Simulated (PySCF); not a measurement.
A run for PySCF: R-BP86/6-31G* on N2, 2S+1 = 1, a spin state set in the input, which need not be the lowest, a point of a bond scan (R = 1.040 Å).

```python
from pyscf import gto, scf, dft, mp
from pyscf.data.elements import chemcore

mol = gto.M(
    atom='''
    N     0.00000000    0.00000000    0.00000000
    N     0.00000000    0.00000000    1.04045400
    ''',
    basis='6-31g*',
    cart=True,
    charge=0, spin=0, verbose=3, max_memory=1800)
mf = dft.RKS(mol, xc='b88,p86')
mf.conv_tol = 1e-8
mf.max_cycle = 100
mf.kernel()
if not mf.converged:
    mf = mf.newton().run(mf.mo_coeff, mf.mo_occ)
```

Task: Predict the final total energy.

Result: -109.5078 hartree.
